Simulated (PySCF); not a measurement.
Job for PySCF: R-HF/3-21G on BH3 (SMILES B), a point of a bond scan (R = 1.189 Å).

```python
from pyscf import gto, scf, dft, mp
from pyscf.data.elements import chemcore

mol = gto.M(
    atom='''
    B     0.00000000    0.00000000    0.00000000
    H    -0.12726275    1.18258355   -0.00144508
    H    -0.96039555   -0.70151079   -0.01499152
    H     1.08765831   -0.48107276    0.01643660
    ''',
    basis='3-21g',
    charge=0, spin=0, verbose=3, max_memory=1800)
mf = scf.RHF(mol)
mf.conv_tol = 1e-8
mf.max_cycle = 100
mf.kernel()
if not mf.converged:
    mf = mf.newton().run(mf.mo_coeff, mf.mo_occ)
```

Output:

```
converged SCF energy = -26.2372973137196
```

Self-consistency was reached.

Cost: very roughly 0.06 core-seconds.
